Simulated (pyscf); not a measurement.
Optimised with ωB97X-D3(BJ)/def2-SVP in PySCF.

Q: For `[OH][Si]([OH])([F])[F]` + `[ClH]` → `[OH2]` + `[OH][Si]([F])([F])[Cl]`, a four-centre exchange (singlet surface; O–Si, Cl–H broken, H–O, Cl–Si formed), PBE/def2-TZVP gives ΔE‡ = 0.60 eV and ΔE = +0.16 eV (zero: the separated reactants). In which direction and how far do r²SCAN/def2-TZVP, M06-2X/def2-TZVP, ωB97M-D3(BJ)/def2-TZVP move these?

A: r²SCAN: ΔE‡ = 0.63 eV, ΔE = +0.22 eV; M06-2X: ΔE‡ = 0.74 eV, ΔE = +0.29 eV; ωB97M-D3(BJ): ΔE‡ = 0.75 eV, ΔE = +0.22 eV. PBE's barrier lies under all of them, by 0.03 to 0.15 eV. Its reaction energy lies under all of them, by 0.06 to 0.12 eV. On the reactant side the descent ends in a complex, 0.26 eV under the separated species and 0.97 eV under the saddle at ωB97X-D3(BJ)/def2-TZVP. On the product side the descent ends in an adduct with a O–Si contact (not fully relaxed), 0.35 eV over the separated species and 0.22 eV under the saddle at ωB97X-D3(BJ)/def2-TZVP. What is counted as broken (O–Si) persists as a longer contact in the product adduct; parting that adduct is a step of its own. One saddle was located; it need not be the lowest between these sides.
